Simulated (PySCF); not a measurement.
Identify the unknown among the candidates.

All candidates are C5H10S.

| technique | computed result |
| --- | --- |
| Dipole | 1.29 D [CAM-B3LYP/def2-SVPD] |
| Polarisability | 83.2 au [CAM-B3LYP/def2-SVPD] |
| UV, strongest line | among the 6 lowest singlet transitions: S2 at 5.77 eV (215 nm, f = 0.182) [TDDFT CAM-B3LYP/def2-SVPD] |
| UV, first state | lowest singlet excitation: 5.62 eV (221 nm, f = 0.051) [TDDFT CAM-B3LYP/def2-SVPD] |
| Rotational structure | rotational constants A, B, C: 4.450, 1.814, 1.541 GHz [PBE0-D3(BJ)/def2-SVP] |

Gas-phase values; electronic properties from PySCF, density fitting. Levels stand in brackets. The structure is a single PBE0-D3(BJ)/def2-SVP conformer in the gas phase; no vibrational or solvent corrections.

Problem. Which candidate is it?
A. `C=CSCCC`
B. `C[C@@H]1CCCS1`
C. `CCCC(C)=S`
D. `CCC1CSC1`
E. `CCSC1CC1`

Solution. A. It is `C=CSCCC`. Numbering: `[CH2:1]=[CH:2][S:3][CH2:4][CH2:5][CH3:6]`. Its formula, C5H10S, gives 1 degree of unsaturation: 0 rings and 1 π bond in the structure found. The optimised geometry has point group C1 and is an asymmetric top.

The others, at the same levels:
- `CCCC(C)=S` fails: its computed lowest singlet excitation is 2.55 eV (487 nm, f = 0.000) (against 5.62 eV), rotational constant A is 5.088 GHz (against 4.450 GHz) and smallest rotational constant is 1.231 GHz (against 1.541 GHz).
- `CCC1CSC1` fails: its computed lowest singlet excitation is 4.65 eV (267 nm, f = 0.000) (against 5.62 eV), strongest line among the 6 lowest singlet transitions is S4 at 6.57 eV (189 nm, f = 0.046) (against S2 at 5.77 eV) and static isotropic polarisability is 79.1 au (against 83.2 au).
- `CCSC1CC1` fails: its computed strongest line among the 6 lowest singlet transitions is S2 at 6.40 eV (194 nm, f = 0.051) (against S2 at 5.77 eV), static isotropic polarisability is 80.4 au (against 83.2 au) and rotational constant A is 5.477 GHz (against 4.450 GHz).
- `C[C@@H]1CCCS1` fails: its computed lowest singlet excitation is 5.17 eV (240 nm, f = 0.000) (against 5.62 eV), static isotropic polarisability is 78.8 au (against 83.2 au) and rotational constant A is 4.212 GHz (against 4.450 GHz).

Each candidate is one conformer, not necessarily the lowest. The conformers computed, where there is a choice (atom-mapped SMILES and torsion angles):
- `[CH2:1]=[CH:2][S:3][CH2:4][CH2:5][CH3:6]`: C1–C2–S3–C4 3°, C2–S3–C4–C5 78°, S3–C4–C5–C6 65°
- `[CH3:1][CH2:2][CH2:3][C:4]([CH3:5])=[S:6]`: C1–C2–C3–C4 -177°, C2–C3–C4–C5 -75°
- `[CH3:1][CH2:2][CH:3]1[CH2:4][S:5][CH2:6]1`: C1–C2–C3–C4 -177°
- `[CH3:1][CH2:2][S:3][CH:4]1[CH2:5][CH2:6]1`: C1–C2–S3–C4 68°, C2–S3–C4–C5 71°

The conformers of `C[C@@H]1CCCS1` aren't listed.

Wall time of the runs with 16 atoms in the input: TDDFT CAM-B3LYP/def2-SVPD (5 runs), 35 to 94 s each; PBE0-D3(BJ)/def2-SVP geometry optimisation (4 runs), 38 s to 2.2 min each. They ran on one thread of Intel Xeon 6975P-C or Intel Xeon Platinum 8559C (where recorded). This isn't a like-for-like benchmark. Some hosts were shared, so the times are rough.
